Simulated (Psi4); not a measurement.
**UPBE0/cc-pVDZ (density fitting with cc-pvtz-jkfit, sweep point 4) run of AlNH2F (SMILES [NH2][Al][F])**

Aim: the vertical doublet–quartet gap of AlNH2F at UPBE0/cc-pVDZ (density fitting with cc-pvtz-jkfit, sweep point 4), from 2 runs. 

Program for the calculation: Psi4 1.11.

2 further runs of the same task are left out: 2 set aside as unsound or not needed.

## 1. The molecule

AlNH2F has 5 atoms, charge 0, and is taken as a doublet. SMILES: `[NH2][Al][F]`. Geometry: relaxed at PBE0-D4/def2-TZVP. This is one conformer, not always the lowest.

Bond lengths: N1–Al2 1.765 Å, Al2–F3 1.658 Å, N1–H4 1.007 Å, N1–H5 1.009 Å. Angles: N1–Al2–F3 117.4°, Al2–N1–H4 124.8°, Al2–N1–H5 124.2°, H4–N1–H5 111.0°.

## 2. A single-point energy at UPBE0/cc-pVDZ (density fitting with cc-pvtz-jkfit, sweep point 4)

job.inp

```
memory 1600 MB

molecule mol {
  0 2
  N     -0.384700     0.499000    -0.263800
  Al     0.632000    -0.282800     0.949500
  F      1.228700    -1.786800     0.590000
  H     -0.804300     1.408300    -0.162700
  H     -0.621700     0.088600    -1.154400
  units angstrom
  symmetry c1
}

set basis cc-pVDZ
set reference uks
set puream true
set scf_type df
set dft_radial_points 99
set dft_spherical_points 590
set df_basis_scf cc-pvtz-jkfit
set maxiter 150

energy('pbe0')
```

Command:

```console
$ psi4 -n 1 job.inp job.out
```

job.out:

```text
[...]
  Running in c1 symmetry.
[...]
  Nuclear repulsion =   91.986394529846010
[...]
  Multiplicity = 2
[...]
  Nalpha       = 16
  Nbeta        = 15
[...]
    Number of basis functions: 56
[...]
   @DF-UKS iter   1:  -397.69504610190745   -3.76531e-01   1.55813e-02 DIIS/ADIIS
[...]
   @DF-UKS iter   9:  -398.01675611998655   -3.27848e-08   7.49501e-07 DIIS
[...]
   @S^2 Observed:                7.520769292E-01
[...]
    Orbital Energies [Eh]
    ---------------------
    Alpha Occupied:
       1A    -56.191511     2A    -24.732075     3A    -14.372962
       4A     -4.207511     5A     -2.737990     6A     -2.737514
       7A     -2.734629     8A     -1.162414     9A     -0.856804
      10A     -0.497265    11A     -0.475159    12A     -0.426909
      13A     -0.403851    14A     -0.398937    15A     -0.277529
      16A     -0.224502
    Alpha Virtual:
      17A     -0.018759    18A      0.042407    19A      0.049007
      20A      0.129086    21A      0.137059    22A      0.195547
      23A      0.223999    24A      0.284152    25A      0.290090
[...]
  @DF-UKS Final Energy:  -398.01675611998655
   => Energetics <=
    Nuclear Repulsion Energy =             91.9863945298460095
    One-Electron Energy =                -735.7347183577110172
    Two-Electron Energy =                 273.4319712872849664
    DFT Exchange-Correlation Energy =     -27.7004035794065331
    Empirical Dispersion Energy =           0.0000000000000000
    VV10 Nonlocal Energy =                  0.0000000000000000
    Total Energy =                       -398.0167561199865531
[...]
 Multipole Moments:
 ------------------------------------------------------------------------------------
     Multipole            Electronic (a.u.)      Nuclear  (a.u.)        Total (a.u.)
 ------------------------------------------------------------------------------------
 L = 1.  Multiply by 2.5417464519 to convert [e a0] to [Debye]
 Dipole X            :          2.5958742           -3.0816253           -0.4857511
 Dipole Y            :         -2.5378769            3.3503810            0.8125041
 Dipole Z            :          2.5422527           -2.6717854           -0.1295327
 Magnitude           :                                                    0.9554558
[...]
```

It took 13 s on 1 thread of Intel Xeon Platinum 8259CL at 2.50GHz (Skylake/Cascade Lake), shared host; peak memory 0.66 GiB.

## 3. The quartet

job.in

```
memory 1600 MB

molecule system {
  0 4
  N     -0.384700     0.499000    -0.263800
  Al     0.632000    -0.282800     0.949500
  F      1.228700    -1.786800     0.590000
  H     -0.804300     1.408300    -0.162700
  H     -0.621700     0.088600    -1.154400
  symmetry c1
}

set globals {
  reference uks
  puream true
  scf_type df
  dft_radial_points 99
  dft_spherical_points 590
  df_basis_scf cc-pvtz-jkfit
  maxiter 150
}

e_tot, wfn = energy("pbe0/cc-pVDZ", return_wfn=True)
```

Command:

```console
$ psi4 job.in job.out -n 1
```

job.out:

```text
[...]
  Running in c1 symmetry.
[...]
  Nuclear repulsion =   91.986394529846010
[...]
  Multiplicity = 4
[...]
  Nalpha       = 17
  Nbeta        = 14
[...]
    Number of basis functions: 56
[...]
   @DF-UKS iter   1:  -397.68396264609510   -3.65448e-01   1.03579e-02 ADIIS/DIIS
[...]
   @DF-UKS iter   9:  -397.82143735162992   -1.99158e-08   3.99459e-07 DIIS
[...]
   @S^2 Observed:                3.753783200E+00
[...]
    Orbital Energies [Eh]
    ---------------------
    Alpha Occupied:
       1A    -56.165178     2A    -24.707150     3A    -14.551622
       4A     -4.186084     5A     -2.717030     6A     -2.715134
       7A     -2.714552     8A     -1.139633     9A     -1.032373
      10A     -0.640871    11A     -0.575781    12A     -0.489748
      13A     -0.429381    14A     -0.384557    15A     -0.380389
      16A     -0.221163    17A     -0.096386
    Alpha Virtual:
      18A     -0.008487    19A      0.034605    20A      0.055394
      21A      0.091092    22A      0.200575    23A      0.215204
      24A      0.275893    25A      0.279255    26A      0.283718
[...]
  @DF-UKS Final Energy:  -397.82143735162992
   => Energetics <=
    Nuclear Repulsion Energy =             91.9863945298460095
    One-Electron Energy =                -734.6921618310304893
    Two-Electron Energy =                 272.5520941880997157
    DFT Exchange-Correlation Energy =     -27.6677642385451819
    Empirical Dispersion Energy =           0.0000000000000000
    VV10 Nonlocal Energy =                  0.0000000000000000
    Total Energy =                       -397.8214373516299247
[...]
 Multipole Moments:
 ------------------------------------------------------------------------------------
     Multipole            Electronic (a.u.)      Nuclear  (a.u.)        Total (a.u.)
 ------------------------------------------------------------------------------------
 L = 1.  Multiply by 2.5417464519 to convert [e a0] to [Debye]
 Dipole X            :          1.4626603           -3.0816253           -1.6189650
 Dipole Y            :         -1.7929542            3.3503810            1.5574268
 Dipole Z            :          1.0603228           -2.6717854           -1.6114626
 Magnitude           :                                                    2.7646767
[...]
```

It took 14 s on 1 thread of Intel Xeon Platinum 8259CL at 2.50GHz (Skylake/Cascade Lake), shared host; peak memory 0.65 GiB.

## 4. Outcome

Level: UPBE0/cc-pVDZ (density fitting with cc-pvtz-jkfit, sweep point 4).

```
                                        quantity          value
                           doublet: total energy  -398.01676 Eh
                          doublet: dipole moment         2.43 D
     doublet: HOMO energy (highest over α and β)       -6.11 eV
      doublet: LUMO energy (lowest over α and β)       -2.46 eV
                                   doublet: ⟨S²⟩          0.752
                           quartet: total energy  -397.82144 Eh
                          quartet: dipole moment         7.03 D
     quartet: HOMO energy (highest over α and β)       -2.62 eV
                                   quartet: ⟨S²⟩          3.754
vertical energy of the quartet above the doublet       5.315 eV
```

In words: At this shape the quartet lies 5.31 eV (513 kJ/mol) above the doublet.
